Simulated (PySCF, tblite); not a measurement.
# BH₉NO+, a complex of two parts: motion, NMR shifts and spin-spin couplings, part 2 of 4

tblite 0.8.0 and PySCF 2.14.0. Atoms count from 0, parts from 1.

### 7 Spin-spin couplings: B3LYP/pcJ-1

Job settings and geometry (Å):

```
{"job": {"kind": "j", "xc": "B3LYP", "basis": "pcJ-1", "nuclei": 4, "iso": false}, "charge": 1, "multiplicity": 1, "parts": [{"atoms": "0-7", "charge": 0, "multiplicity": 1}, {"atoms": "8-11", "charge": 1, "multiplicity": 1}]}
B     -0.198500     0.317760    -0.787090
N      0.097950     0.174100     0.757900
H     -0.828540    -0.586450    -1.212620
H     -1.258470     1.117860    -0.902660
H      0.811720     0.403040    -1.393390
H      0.782670    -0.566570     0.891660
H      0.513090     1.107270     1.185600
H     -0.728260    -0.093590     1.287470
O      0.968470     2.282720     1.625850
H     -0.428190     1.609640    -1.012990
H      0.693350     2.661960     2.470430
H      1.880110     2.560160     1.466190
```

Level: B3LYP/pcJ-1 indirect spin-spin coupling, non-relativistic, gas phase.

Standard output:

```text
coarse grid: 8816 points
cycle   1  E = -159.8893322835  dE =  2.711e-01  |g| = 6.434e-01  |ddm| = 2.152e+00
cycle   2  E = -159.8398219683  dE =  4.951e-02  |g| = 8.584e-01  |ddm| = 8.792e-01
cycle   3  E = -159.9643226102  dE = -1.245e-01  |g| = 7.013e-02  |ddm| = 5.359e-01
cycle   4  E = -159.9652643208  dE = -9.417e-04  |g| = 2.752e-02  |ddm| = 7.032e-02
cycle   5  E = -159.9654293987  dE = -1.651e-04  |g| = 7.962e-03  |ddm| = 2.090e-02
cycle   6  E = -159.9654426506  dE = -1.325e-05  |g| = 1.487e-03  |ddm| = 5.711e-03
cycle   7  E = -159.9654431115  dE = -4.609e-07  |g| = 2.275e-04  |ddm| = 1.040e-03
final grid: 81760 points
cycle   8  E = -159.9900063901  dE = -9.871e-05  |g| = 5.088e-03  |ddm| = 1.554e-02
cycle   9  E = -159.9900033649  dE =  3.025e-06  |g| = 6.503e-03  |ddm| = 6.590e-03
cycle  10  E = -159.9900114912  dE = -8.126e-06  |g| = 4.030e-04  |ddm| = 3.503e-03
cycle  11  E = -159.9900115173  dE = -2.601e-08  |g| = 2.259e-04  |ddm| = 4.341e-04
cycle  12  E = -159.9900115277  dE = -1.043e-08  |g| = 6.746e-05  |ddm| = 1.729e-04
cycle  13  E = -159.9900115284  dE = -7.084e-10  |g| = 1.296e-05  |ddm| = 4.270e-05
converged SCF energy = -159.9900115284

Indirect spin-spin couplings (Hz)
  i      j    bonds     total        FC       PSO       DSO        SD
  0 B    1 N    1    -11.906   -11.385     0.026    -0.063    -0.484
  0 B    2 H    1    132.481   132.163    -0.568     0.598     0.288
  0 B    3 H    1     29.018    27.471     0.831     0.574     0.143
  0 B    4 H    1    128.066   127.745    -0.566     0.620     0.267
  0 B    5 H    2     -1.055    -1.177     0.534    -0.506     0.095
  0 B    6 H    2     -3.331    -3.373     0.285    -0.247     0.003
  0 B    7 H    2     -4.243    -4.162     0.488    -0.611     0.042
  0 B    8 O   99      0.603     0.619    -0.038     0.008     0.014
  0 B    9 H   99     27.382    25.809     0.834     0.594     0.145
  1 N    2 H    2     -0.167    -0.149    -0.092     0.071     0.003
  1 N    3 H    2     -0.867    -0.683    -0.178     0.023    -0.030
  1 N    4 H    2     -1.027    -0.992    -0.095     0.053     0.006
  1 N    5 H    1    -73.658   -71.010    -2.387    -0.207    -0.054
  1 N    6 H    1    -58.933   -58.163    -0.361    -0.377    -0.033
  1 N    7 H    1    -71.275   -68.574    -2.447    -0.206    -0.048
  1 N    8 O   99     21.261    21.457    -0.321     0.006     0.120
  1 N    9 H   99     -1.878    -1.717    -0.147     0.018    -0.032
  1 N   10 H   99     -1.067    -1.077    -0.101     0.164    -0.053
  1 N   11 H   99     -0.814    -0.838    -0.085     0.157    -0.048
  2 H    6 H    3      8.433     8.425     2.152    -2.143         -
  2 H    8 O   99      0.210     0.182    -0.094     0.125    -0.003
  3 H    6 H    3     -0.305    -0.214     0.168    -0.259         -
  4 H    6 H    3      0.945     1.003     0.248    -0.306         -
  5 H    6 H    2    -11.316   -11.359     2.914    -2.871         -
  5 H    8 O   99      2.034     2.029    -0.028     0.120    -0.087
  6 H    7 H    2     -9.714    -9.753     3.025    -2.986         -
  6 H    8 O   99     10.949    10.058     1.726    -0.663    -0.172
  6 H    9 H   99      2.992     2.967    -0.943     0.968         -
  6 H   10 H   99     -0.175     0.196     2.966    -3.338         -
  6 H   11 H   99     -0.309     0.059     2.835    -3.204         -
  7 H    8 O   99      2.281     2.185     0.012     0.111    -0.028
  8 O    9 H   99     -0.329    -0.383     0.146    -0.079    -0.013
  8 O   10 H    1    -94.791   -84.275   -10.309    -0.143    -0.064
  8 O   11 H    1    -94.003   -83.467   -10.333    -0.145    -0.057
```

Wall time 8.2 s (1 thread of Arm Neoverse V2, shared host); peak memory 0.72 GiB.

In short: J(B0,H2) 132.5 Hz, J(B0,H4) 128.1 Hz, J(O8,H10) -94.8 Hz.

### 8 Nuclear shieldings: PBE0/pcSseg-1

Job settings and geometry (Å):

```
{"job": {"kind": "nmr", "xc": "PBE0", "basis": "pcSseg-1", "pop": false, "iso": false}, "charge": 1, "multiplicity": 1, "parts": [{"atoms": "0-7", "charge": 0, "multiplicity": 1}, {"atoms": "8-11", "charge": 1, "multiplicity": 1}]}
B     -0.154930     0.329750    -0.780780
N      0.042950     0.287170     0.775070
H     -0.584410    -0.678680    -1.226500
H     -1.356350     0.914930    -1.031770
H      0.851240     0.620970    -1.323680
H      0.669060    -0.485850     0.983510
H      0.556470     1.293690     1.230430
H     -0.826300     0.085530     1.260390
O      1.028940     2.252380     1.634510
H     -0.673660     1.567970    -1.048180
H      0.863440     2.525320     2.552710
H      1.956090     2.448560     1.416650
```

Level: GIAO PBE0/pcSseg-1 NMR shielding, non-relativistic, gas phase.

Standard output:

```text
coarse grid: 8816 points
cycle   1  E = -159.6668616785  dE =  3.218e-01  |g| = 5.254e-01  |ddm| = 2.546e+00
cycle   2  E = -159.6605503668  dE =  6.311e-03  |g| = 5.894e-01  |ddm| = 6.945e-01
cycle   3  E = -159.7215092847  dE = -6.096e-02  |g| = 5.782e-02  |ddm| = 3.699e-01
cycle   4  E = -159.7221550497  dE = -6.458e-04  |g| = 1.686e-02  |ddm| = 5.618e-02
cycle   5  E = -159.7222233859  dE = -6.834e-05  |g| = 5.543e-03  |ddm| = 1.601e-02
cycle   6  E = -159.7222294762  dE = -6.090e-06  |g| = 1.415e-03  |ddm| = 4.491e-03
final grid: 81760 points
cycle   7  E = -159.7423322487  dE = -4.294e-05  |g| = 8.073e-03  |ddm| = 1.734e-02
cycle   8  E = -159.7423226637  dE =  9.585e-06  |g| = 1.096e-02  |ddm| = 1.096e-02
cycle   9  E = -159.7423450995  dE = -2.244e-05  |g| = 5.143e-04  |ddm| = 6.162e-03
cycle  10  E = -159.7423451678  dE = -6.829e-08  |g| = 1.303e-04  |ddm| = 5.095e-04
cycle  11  E = -159.7423451712  dE = -3.406e-09  |g| = 4.939e-05  |ddm| = 1.108e-04
cycle  12  E = -159.7423451716  dE = -4.346e-10  |g| = 1.048e-05  |ddm| = 3.357e-05
converged SCF energy = -159.7423451716

GIAO shielding tensors (ppm)
atom      isotropic    diamagn.    paramagn.     s11        s22        s33       span
  0 B      138.155     196.645     -58.490    115.469    125.459    173.536     58.068
  1 N      240.915     320.383     -79.468    219.760    239.724    263.261     43.501
  2 H       27.615      28.991      -1.376     24.184     26.031     32.631      8.447
  3 H       24.825      24.711       0.115     21.786     23.444     29.245      7.459
  4 H       28.208      29.395      -1.188     25.415     26.322     32.886      7.471
  5 H       30.301      32.112      -1.811     24.170     26.042     40.692     16.522
  6 H       10.370      16.961      -6.591    -10.021     -7.491     48.623     58.644
  7 H       30.177      31.735      -1.558     23.387     26.844     40.299     16.912
  8 O      289.356     388.042     -98.686    252.596    291.227    324.244     71.648
  9 H       25.076      24.172       0.904     21.629     24.602     28.997      7.368
 10 H       27.051      26.044       1.007     19.918     21.323     39.911     19.993
 11 H       26.908      26.425       0.483     19.440     21.919     39.365     19.925
```

Run time: 3.2 s. Hardware: 1 thread of Arm Neoverse V2, shared host; peak memory 0.48 GiB.

In short: δ B0 -38.1, N1 26.8, O8 46.7, H6 21.35, H3 6.89 ppm.

### 9 Spin-spin couplings: B3LYP/pcJ-1

The job, as its differences from that of step 8:

```diff
@@ -1,2 +1,2 @@
-{"job": {"kind": "nmr", "xc": "PBE0", "basis": "pcSseg-1", "pop": false, "iso": false}, "charge": 1, "multiplicity": 1, "parts": [{"atoms": "0-7", "charge": 0, "multiplicity": 1}, {"atoms": "8-11", "charge": 1, "multiplicity": 1}]}
+{"job": {"kind": "j", "xc": "B3LYP", "basis": "pcJ-1", "nuclei": 4, "iso": false}, "charge": 1, "multiplicity": 1, "parts": [{"atoms": "0-7", "charge": 0, "multiplicity": 1}, {"atoms": "8-11", "charge": 1, "multiplicity": 1}]}
 B     -0.154930     0.329750    -0.780780
```

With the program's defaults for keys left out, this is: B3LYP/pcJ-1 indirect spin-spin coupling, non-relativistic, gas phase.

Standard output:

```text
coarse grid: 8816 points
cycle   1  E = -159.8812302469  dE =  2.994e-01  |g| = 6.064e-01  |ddm| = 2.170e+00
cycle   2  E = -159.8498693391  dE =  3.136e-02  |g| = 7.624e-01  |ddm| = 7.832e-01
cycle   3  E = -159.9496793703  dE = -9.981e-02  |g| = 6.419e-02  |ddm| = 4.676e-01
cycle   4  E = -159.9504665996  dE = -7.872e-04  |g| = 2.360e-02  |ddm| = 6.558e-02
cycle   5  E = -159.9505978451  dE = -1.312e-04  |g| = 7.264e-03  |ddm| = 2.044e-02
cycle   6  E = -159.9506080684  dE = -1.022e-05  |g| = 1.831e-03  |ddm| = 5.418e-03
cycle   7  E = -159.9506087163  dE = -6.478e-07  |g| = 2.427e-04  |ddm| = 1.117e-03
final grid: 81760 points
cycle   8  E = -159.9749210326  dE = -1.060e-04  |g| = 4.474e-03  |ddm| = 1.607e-02
cycle   9  E = -159.9749190983  dE =  1.934e-06  |g| = 5.394e-03  |ddm| = 6.152e-03
cycle  10  E = -159.9749248029  dE = -5.705e-06  |g| = 6.636e-04  |ddm| = 3.387e-03
cycle  11  E = -159.9749248774  dE = -7.450e-08  |g| = 2.667e-04  |ddm| = 5.773e-04
cycle  12  E = -159.9749248916  dE = -1.418e-08  |g| = 7.331e-05  |ddm| = 2.050e-04
cycle  13  E = -159.9749248925  dE = -8.432e-10  |g| = 1.230e-05  |ddm| = 4.453e-05
converged SCF energy = -159.9749248925

Indirect spin-spin couplings (Hz)
  i      j    bonds     total        FC       PSO       DSO        SD
  0 B    1 N    1    -12.200   -11.791     0.105    -0.062    -0.453
  0 B    2 H    1    134.918   134.637    -0.607     0.593     0.295
  0 B    3 H    1     25.620    23.972     0.897     0.576     0.175
  0 B    4 H    1    130.462   130.174    -0.616     0.622     0.283
  0 B    5 H    2     -0.809    -0.968     0.523    -0.482     0.119
  0 B    6 H    2     -2.377    -2.329     0.039    -0.053    -0.034
  0 B    7 H    2     -4.677    -4.613     0.487    -0.610     0.058
  0 B    8 O    3      1.100     1.107    -0.033     0.013     0.013
  0 B    9 H   99     20.652    19.050     0.882     0.583     0.136
  1 N    2 H    2      0.304     0.315    -0.095     0.078     0.006
  1 N    3 H    2     -1.217    -1.012    -0.200     0.028    -0.033
  1 N    4 H    2     -2.658    -2.630    -0.084     0.052     0.003
  1 N    5 H    1    -70.319   -67.354    -2.641    -0.217    -0.107
  1 N    6 H    1    -37.074   -36.793     0.311    -0.498    -0.094
  1 N    7 H    1    -68.140   -65.116    -2.704    -0.215    -0.105
  1 N    8 O    2     27.617    27.866    -0.379     0.006     0.124
  1 N    9 H   99     -1.716    -1.554    -0.143     0.009    -0.029
  1 N   10 H    3     -1.067    -1.067    -0.098     0.160    -0.062
  1 N   11 H    3     -0.761    -0.787    -0.075     0.153    -0.052
  2 H    6 H    3      7.018     6.990     1.654    -1.626         -
  2 H    8 O    4     -0.624    -0.649    -0.107     0.135    -0.003
  3 H    6 H    3     -0.449    -0.389     0.254    -0.314         -
  4 H    6 H    3      1.948     1.959    -0.460     0.450         -
  4 H    8 O    4      0.449     0.416     0.018    -0.004     0.020
  5 H    6 H    2     -7.562    -7.579     1.373    -1.356         -
  5 H    8 O    3      2.793     2.840    -0.054     0.127    -0.119
  6 H    7 H    2     -5.427    -5.456     1.767    -1.737         -
  6 H    8 O    1    -18.561   -18.973     1.122    -0.623    -0.086
  6 H    9 H   99      1.271     1.246    -0.949     0.974         -
  6 H   10 H    2      0.123     0.597     4.560    -5.035         -
  6 H   11 H    2     -0.375     0.092     4.412    -4.880         -
  7 H    8 O    3      2.859     2.763     0.007     0.132    -0.043
  8 O    9 H   99     -0.298    -0.344     0.102    -0.049    -0.006
  8 O   10 H    1    -98.509   -88.889    -9.542    -0.156     0.078
  8 O   11 H    1    -97.350   -87.738    -9.546    -0.158     0.091
```

Wall time 8.1 s (1 thread of Arm Neoverse V2, shared host); peak memory 0.72 GiB.

In short: J(B0,H2) 134.9 Hz, J(B0,H4) 130.5 Hz, J(O8,H10) -98.5 Hz.

### 10 NMR shieldings: PBE0/pcSseg-1

Job settings and geometry (Å):

```
{"job": {"kind": "nmr", "xc": "PBE0", "basis": "pcSseg-1", "pop": false, "iso": false}, "charge": 1, "multiplicity": 1, "parts": [{"atoms": "0-7", "charge": 0, "multiplicity": 1}, {"atoms": "8-11", "charge": 1, "multiplicity": 1}]}
B      0.583870    -0.299470    -0.371550
N      0.328850    -0.247440     1.026820
H     -0.277090    -0.024080    -1.105130
H     -1.723130     2.213880    -1.539840
H      1.681240    -0.474940    -0.724160
H      0.957540    -0.744730     1.645060
H      0.620370     1.270930     1.288170
H     -0.626890    -0.357870     1.341000
O      0.788800     2.194060     1.436350
H     -2.344910     2.666640    -1.655490
H      1.025380     2.458710     2.351290
H      1.405130     2.589960     0.784000
```

With the program's defaults for keys left out, this is: GIAO PBE0/pcSseg-1 NMR shielding, non-relativistic, gas phase.

Standard output:

```text
coarse grid: 8816 points
cycle   1  E = -159.6663392769  dE =  1.958e-01  |g| = 4.327e-01  |ddm| = 2.451e+00
cycle   2  E = -159.6746773471  dE = -8.338e-03  |g| = 4.175e-01  |ddm| = 5.389e-01
cycle   3  E = -159.7034712379  dE = -2.879e-02  |g| = 6.000e-02  |ddm| = 2.178e-01
cycle   4  E = -159.7041376011  dE = -6.664e-04  |g| = 1.243e-02  |ddm| = 4.392e-02
cycle   5  E = -159.7041771159  dE = -3.951e-05  |g| = 3.480e-03  |ddm| = 1.169e-02
cycle   6  E = -159.7041792645  dE = -2.149e-06  |g| = 1.417e-03  |ddm| = 2.489e-03
final grid: 81760 points
cycle   7  E = -159.7250103485  dE = -2.616e-05  |g| = 4.790e-03  |ddm| = 1.369e-02
cycle   8  E = -159.7250076984  dE =  2.650e-06  |g| = 6.152e-03  |ddm| = 6.523e-03
cycle   9  E = -159.7250153752  dE = -7.677e-06  |g| = 5.083e-04  |ddm| = 3.504e-03
cycle  10  E = -159.7250154409  dE = -6.565e-08  |g| = 1.093e-04  |ddm| = 4.427e-04
cycle  11  E = -159.7250154433  dE = -2.422e-09  |g| = 3.070e-05  |ddm| = 7.566e-05
cycle  12  E = -159.7250154435  dE = -1.409e-10  |g| = 1.290e-05  |ddm| = 2.090e-05
converged SCF energy = -159.7250154435

GIAO shielding tensors (ppm)
atom      isotropic    diamagn.    paramagn.     s11        s22        s33       span
  0 B       41.592     197.343    -155.751    -14.225     12.899    126.101    140.326
  1 N      161.730     321.393    -159.663     66.151    178.574    240.465    174.313
  2 H       25.545      30.533      -4.988     22.906     26.100     27.630      4.724
  3 H       26.357      27.137      -0.779     25.129     25.650     28.294      3.165
  4 H       25.586      30.202      -4.616     22.625     26.326     27.806      5.181
  5 H       26.834      30.346      -3.512     22.976     23.643     33.883     10.907
  6 H       17.587      24.232      -6.645      0.867      2.187     49.707     48.840
  7 H       26.671      31.616      -4.945     22.807     23.574     33.632     10.825
  8 O      275.771     383.536    -107.765    228.685    280.850    317.777     89.092
  9 H       25.263      25.851      -0.588     24.073     24.400     27.316      3.243
 10 H       24.951      23.317       1.634     18.127     19.028     37.698     19.571
 11 H       25.580      24.807       0.772     18.911     20.196     37.632     18.721
```

Wall time 3.2 s (1 thread of Arm Neoverse V2, shared host); peak memory 0.47 GiB.

In short: δ B0 58.5, N1 106.0, O8 60.3, H6 14.13, H10 6.77 ppm.

### 11 J couplings: B3LYP/pcJ-1

The job, as its differences from that of step 10:

```diff
@@ -1,2 +1,2 @@
-{"job": {"kind": "nmr", "xc": "PBE0", "basis": "pcSseg-1", "pop": false, "iso": false}, "charge": 1, "multiplicity": 1, "parts": [{"atoms": "0-7", "charge": 0, "multiplicity": 1}, {"atoms": "8-11", "charge": 1, "multiplicity": 1}]}
+{"job": {"kind": "j", "xc": "B3LYP", "basis": "pcJ-1", "nuclei": 4, "iso": false}, "charge": 1, "multiplicity": 1, "parts": [{"atoms": "0-7", "charge": 0, "multiplicity": 1}, {"atoms": "8-11", "charge": 1, "multiplicity": 1}]}
 B      0.583870    -0.299470    -0.371550
```

With the program's defaults for keys left out, this is: B3LYP/pcJ-1 indirect spin-spin coupling, non-relativistic, gas phase.

Standard output:

```text
coarse grid: 8816 points
cycle   1  E = -159.8957441474  dE =  1.751e-01  |g| = 5.127e-01  |ddm| = 2.105e+00
cycle   2  E = -159.8898291920  dE =  5.915e-03  |g| = 5.753e-01  |ddm| = 5.839e-01
cycle   3  E = -159.9437318770  dE = -5.390e-02  |g| = 6.679e-02  |ddm| = 2.783e-01
cycle   4  E = -159.9445892540  dE = -8.574e-04  |g| = 1.878e-02  |ddm| = 5.537e-02
cycle   5  E = -159.9446735479  dE = -8.429e-05  |g| = 6.031e-03  |ddm| = 1.518e-02
cycle   6  E = -159.9446792226  dE = -5.675e-06  |g| = 2.035e-03  |ddm| = 3.606e-03
final grid: 81760 points
cycle   7  E = -159.9697868232  dE = -8.136e-05  |g| = 5.621e-03  |ddm| = 1.136e-02
cycle   8  E = -159.9697829654  dE =  3.858e-06  |g| = 7.481e-03  |ddm| = 5.567e-03
cycle   9  E = -159.9697920581  dE = -9.093e-06  |g| = 2.681e-04  |ddm| = 3.189e-03
cycle  10  E = -159.9697920631  dE = -4.989e-09  |g| = 2.436e-04  |ddm| = 3.102e-04
cycle  11  E = -159.9697920750  dE = -1.188e-08  |g| = 4.415e-05  |ddm| = 1.394e-04
cycle  12  E = -159.9697920753  dE = -3.562e-10  |g| = 1.151e-05  |ddm| = 3.393e-05
converged SCF energy = -159.9697920753

Indirect spin-spin couplings (Hz)
  i      j    bonds     total        FC       PSO       DSO        SD
  0 B    1 N    1    -16.107   -18.896     2.915    -0.049    -0.077
  0 B    6 H   99     -0.295    -0.525    -0.322     0.552         -
  0 B    8 O   99      0.920     0.897     0.066     0.009    -0.051
  1 N    2 H    2     -3.947    -4.418     0.352     0.122    -0.004
  1 N    4 H    2     -4.218    -4.692     0.356     0.122    -0.004
  1 N    5 H    1    -78.643   -75.688    -2.514    -0.216    -0.225
  1 N    6 H   99     -1.241    -1.261     0.581    -0.574     0.013
  1 N    7 H    1    -79.054   -76.167    -2.450    -0.216    -0.222
  1 N    8 O   99     11.175    11.360    -0.267     0.004     0.078
  1 N   10 H   99     -0.442    -0.427    -0.120     0.124    -0.018
  5 H    6 H   99     -1.148    -1.246    -0.735     0.834         -
  5 H    8 O   99      2.668     2.681    -0.042     0.119    -0.089
  6 H    7 H   99     -1.234    -1.344    -0.909     1.019         -
  6 H    8 O    1   -111.702  -108.552    -2.612    -0.348    -0.190
  6 H   10 H    2     -0.873    -0.584     7.727    -8.016         -
  6 H   11 H    2     -3.212    -2.946     7.169    -7.435         -
  7 H    8 O   99      2.884     2.822     0.011     0.095    -0.044
  7 H   10 H   99     -0.290    -0.123     1.168    -1.335         -
  8 O   10 H    1   -113.613  -106.155    -7.650    -0.145     0.338
  8 O   11 H    1   -111.573  -104.060    -7.733    -0.148     0.369
 10 H   11 H    2     -5.912    -6.000     7.625    -7.536         -
```

Wall time 7.3 s (1 thread of Arm Neoverse V2, shared host); peak memory 0.72 GiB.

In short: J(O8,H10) -113.6 Hz, J(H6,O8) -111.7 Hz, J(O8,H11) -111.6 Hz.

### 12 Nuclear shieldings: PBE0/pcSseg-1

Job settings and geometry (Å):

```
{"job": {"kind": "nmr", "xc": "PBE0", "basis": "pcSseg-1", "pop": false, "iso": false}, "charge": 1, "multiplicity": 1, "parts": [{"atoms": "0-7", "charge": 0, "multiplicity": 1}, {"atoms": "8-11", "charge": 1, "multiplicity": 1}]}
B     -0.220510     0.308550    -0.811030
N      0.069800     0.069460     0.732590
H     -0.864340    -0.570230    -1.269050
H     -1.249810     1.111440    -0.890710
H      0.794110     0.370920    -1.414290
H      0.732020    -0.698440     0.831710
H      0.491800     0.918530     1.177700
H     -0.767900    -0.183900     1.253730
O      1.024450     2.361830     1.698400
H     -0.379810     1.595320    -0.974300
H      0.719320     2.816950     2.488730
H      1.892840     2.719560     1.490290
```

With the program's defaults for keys left out, this is: GIAO PBE0/pcSseg-1 NMR shielding, non-relativistic, gas phase.

Standard output:

```text
coarse grid: 8816 points
cycle   1  E = -159.6750565579  dE =  2.549e-01  |g| = 6.047e-01  |ddm| = 2.522e+00
cycle   2  E = -159.6421154703  dE =  3.294e-02  |g| = 7.695e-01  |ddm| = 8.612e-01
cycle   3  E = -159.7449034382  dE = -1.028e-01  |g| = 5.657e-02  |ddm| = 4.889e-01
cycle   4  E = -159.7455825963  dE = -6.792e-04  |g| = 1.735e-02  |ddm| = 5.923e-02
cycle   5  E = -159.7456560579  dE = -7.346e-05  |g| = 5.418e-03  |ddm| = 1.549e-02
cycle   6  E = -159.7456619803  dE = -5.922e-06  |g| = 1.211e-03  |ddm| = 3.988e-03
final grid: 81760 points
cycle   7  E = -159.7639368386  dE = -3.444e-05  |g| = 7.808e-03  |ddm| = 1.605e-02
cycle   8  E = -159.7639301110  dE =  6.728e-06  |g| = 1.001e-02  |ddm| = 1.007e-02
cycle   9  E = -159.7639495467  dE = -1.944e-05  |g| = 5.986e-04  |ddm| = 5.466e-03
cycle  10  E = -159.7639496315  dE = -8.476e-08  |g| = 1.450e-04  |ddm| = 4.947e-04
cycle  11  E = -159.7639496344  dE = -2.890e-09  |g| = 6.527e-05  |ddm| = 1.105e-04
cycle  12  E = -159.7639496351  dE = -7.826e-10  |g| = 8.434e-06  |ddm| = 4.056e-05
converged SCF energy = -159.7639496351

GIAO shielding tensors (ppm)
atom      isotropic    diamagn.    paramagn.     s11        s22        s33       span
  0 B      146.059     197.269     -51.210    123.725    127.010    187.443     63.718
  1 N      241.256     319.223     -77.967    225.191    242.050    256.527     31.336
  2 H       27.727      28.408      -0.680     24.275     25.823     33.084      8.808
  3 H       24.733      24.653       0.080     21.727     23.207     29.263      7.536
  4 H       27.835      28.712      -0.878     24.732     25.837     32.935      8.202
  5 H       28.912      30.664      -1.752     22.451     24.296     39.989     17.538
  6 H       21.354      25.462      -4.108      7.505     11.474     45.084     37.578
  7 H       28.959      30.359      -1.400     22.053     25.047     39.776     17.723
  8 O      325.088     387.940     -62.852    287.227    335.198    352.839     65.613
  9 H       24.559      24.551       0.008     20.999     24.224     28.454      7.454
 10 H       28.979      27.639       1.340     20.922     22.737     43.279     22.358
 11 H       28.975      27.962       1.014     20.859     23.272     42.795     21.936
```

Wall time 3.3 s (1 thread of Arm Neoverse V2, shared host); peak memory 0.47 GiB.

In short: δ B0 -46.0, N1 26.5, O8 11.0, H6 10.36, H9 7.16 ppm.

[end of part 2 of 4]
